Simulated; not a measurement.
System: SiSe₂ (Ibam, No. 72). Method: r²SCAN+rVV10 (plane waves, PAW).

Settings: plane-wave cutoff 560 eV, 8×8×8 k mesh, Fermi–Dirac smearing 0.01 eV, scalar-relativistic PAW data made under PBE.

Computed at the level's own relaxed cell.

Task: Estimate the band gap and direct gap at Γ that the calculation returns.

Result: 
band gap: 2.03 eV (on the SCF k mesh)
direct gap at Γ: 3.57 eV

Spin–orbit coupling is not included.

Computed values are for the static lattice.

Computing time: roughly 8 core-minutes.

The program is an electronic-structure code.
